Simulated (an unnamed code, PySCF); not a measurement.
Gas-phase reaction (SMILES): CC(C)CO → C[CH]C + [CH2]O; the C-C bond at the site shown breaks (other sites are not compared here).

Geometries: B3LYP-D3(BJ)/def2-TZVP minima from the unnamed code, one conformer each, not searched for the lowest. Correlated levels leave the core frozen unless marked. Open shells are spin-unrestricted. No spin-orbit coupling. No relativistic terms. CBS marks a two-point X^-3 extrapolation of the correlation energy; Hartree-Fock from the larger set. [CCSD(T)-MP2]/basis is that difference in the basis named. Thermal terms are rigid-rotor harmonic-oscillator values from B3LYP-D3(BJ) frequencies (unnamed code or PySCF) at 298.15 K and 1 atm. 1 Eh = 627.5095 kcal/mol.

```tsv
species	E, RI-MP2/CBS(cc-pVTZ,cc-pVQZ)+[CCSD(T)-MP2]/cc-pVTZ (unnamed code) (Eh)	E, PBE/def2-TZVPD (unnamed code) (Eh)	H - E (Eh)
CC(C)CO	-233.40234	-233.44837	0.14396
C[CH]C	-118.30800	-118.34154	0.09378
[CH2]O	-114.94827	-114.97584	0.04142
```

Q: Work out ΔE and ΔH at 298.15 K at the first level, then ΔH at the second.

A: 
1. ΔE = [(-118.30800) + (-114.94827)] - [(-233.40234)] = 0.14607 Eh = 91.7 kcal/mol at RI-MP2/CBS(cc-pVTZ,cc-pVQZ)+[CCSD(T)-MP2]/cc-pVTZ.
2. The terms H - E add up to -0.00876 Eh, so ΔH = (0.14607 + (-0.00876))×627.5095 = 86.2 kcal/mol.
3. At PBE/def2-TZVPD the same steps give ΔE = 82.2 and ΔH = 76.7 kcal/mol, a shift of -9.5 from the first level.
4. Tabulated enthalpies of formation (CC(C)CO -67.8 kcal/mol, CRC Handbook; C[CH]C 21.5 kcal/mol, G2/97 table; [CH2]O -3.8 kcal/mol, ATcT 1.112) give ΔH = 85.5, so the errors are +0.7 and -8.8 kcal/mol; the tables hold anharmonic motion, scalar relativity, spin-orbit effects, and any other conformers, which both levels lack, and core correlation, which the frozen-core level lacks. G2/97 and CRC values are older and not checked against later work.
